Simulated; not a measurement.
fcc Pb, treated with PBE (PAW).

Run with plane-wave cutoff 500 eV, 12×16×1 k mesh (along the axes of the cell as run), Fermi–Dirac smearing 0.1 eV, scalar-relativistic PAW data made under PBE.

Task: Predict the surface energy of the (110) face and work function of the (110) face.

Result: 
- surface energy of the (110) face: 0.33 J/m²
- work function of the (110) face: 3.69 eV

The slab of 8 atoms is relaxed and unreconstructed.

Spin–orbit coupling is not included; it can shift volumes and moduli of such heavy elements.

Static lattice: no zero-point or thermal effects.

Computing time: about 22 core-minutes (a rough figure).

The program is a code for electronic structure.
